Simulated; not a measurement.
**Molecular dynamics, step by step**

CClOS (SMILES [Cl-].O=C=S) (charge -1), closed shell, PBE0-D4/def2-SVPD. Settings (timestep in fs, temperature in K; T counts 6 degrees of freedom):

```yaml
hamiltonian: {xc: pbe0, dispersion: d4}
md: {n_steps: 30, timestep: 0.5, temperature: 500, ensemble: nve, seed: 338, initial_velocities: maxwell_boltzmann}
```

Start (the SMILES describes the start alone):

```xyz
4
angstrom
Cl -0.3544 -0.3283 -3.2817
O 0.2571 0.2381 2.3785
C 0.1322 0.1225 1.2240
S -0.0349 -0.0323 -0.3208
```

| step | time (fs) | potential energy less the start (meV) | kinetic energy (meV) | T (K) |
| --- | --- | --- | --- | --- |
| 0 | 0.00 | 0.0 | 129.3 | 500 |
| 2 | 1.00 | -1.3 | 130.6 | 505 |
| 4 | 2.00 | 2.0 | 127.3 | 492 |
| 6 | 3.00 | 8.6 | 120.7 | 467 |
| 8 | 4.00 | 17.0 | 112.3 | 434 |
| 10 | 5.00 | 26.6 | 102.7 | 397 |
| 12 | 6.00 | 37.3 | 92.0 | 356 |
| 14 | 7.00 | 49.1 | 80.2 | 310 |
| 16 | 8.00 | 61.7 | 67.6 | 262 |
| 18 | 9.00 | 74.2 | 55.2 | 214 |
| 20 | 10.00 | 85.0 | 44.4 | 172 |
| 22 | 11.00 | 92.6 | 36.8 | 142 |
| 24 | 12.00 | 96.0 | 33.4 | 129 |
| 26 | 13.00 | 94.8 | 34.6 | 134 |
| 28 | 14.00 | 89.5 | 39.9 | 154 |
| 30 | 15.00 | 81.3 | 48.0 | 186 |

Step 4, positions (Å) and forces (eV/Å):

| atom | x | y | z | Fx | Fy | Fz |
| --- | --- | --- | --- | --- | --- | --- |
| Cl1 | -0.352 | -0.326 | -3.279 | 0.000 | -0.010 | -0.020 |
| O2 | 0.265 | 0.238 | 2.384 | 0.034 | 0.138 | 0.585 |
| C3 | 0.128 | 0.135 | 1.233 | -0.042 | -0.255 | -0.933 |
| S4 | -0.040 | -0.040 | -0.330 | 0.007 | 0.127 | 0.368 |

Step 18, positions (Å) and forces (eV/Å):

```json
{"atom": "Cl1", "x": "-0.344", "y": "-0.319", "z": "-3.270", "Fx": "0.009", "Fy": "-0.035", "Fz": "-0.006"}
{"atom": "O2", "x": "0.290", "y": "0.241", "z": "2.409", "Fx": "-0.366", "Fy": "0.200", "Fz": "-1.649"}
{"atom": "C3", "x": "0.115", "y": "0.171", "z": "1.238", "Fx": "0.287", "Fy": "-0.736", "Fz": "-0.074"}
{"atom": "S4", "x": "-0.056", "y": "-0.062", "z": "-0.353", "Fx": "0.070", "Fy": "0.572", "Fz": "1.728"}
```

Step 22, positions (Å) and forces (eV/Å):

| atom | x | y | z | Fx | Fy | Fz |
| --- | --- | --- | --- | --- | --- | --- |
| Cl1 | -0.342 | -0.317 | -3.268 | 0.010 | -0.041 | -0.009 |
| O2 | 0.296 | 0.243 | 2.410 | -0.458 | 0.212 | -2.091 |
| C3 | 0.112 | 0.176 | 1.235 | 0.380 | -0.803 | 0.299 |
| S4 | -0.060 | -0.067 | -0.356 | 0.068 | 0.632 | 1.801 |

Last step (30):

```json
{"atom": "Cl1", "x (Å)": "-0.3375", "y (Å)": "-0.3129", "z (Å)": "-3.2631"}
{"atom": "O2", "x (Å)": "0.3043", "y (Å)": "0.2482", "z (Å)": "2.3988"}
{"atom": "C3", "x (Å)": "0.1110", "y (Å)": "0.1791", "z (Å)": "1.2325"}
{"atom": "S4", "x (Å)": "-0.0691", "y (Å)": "-0.0755", "z (Å)": "-0.3545"}
```

The run took about 46 s on 2 CPU threads of an Arm Neoverse V2 (shared host).
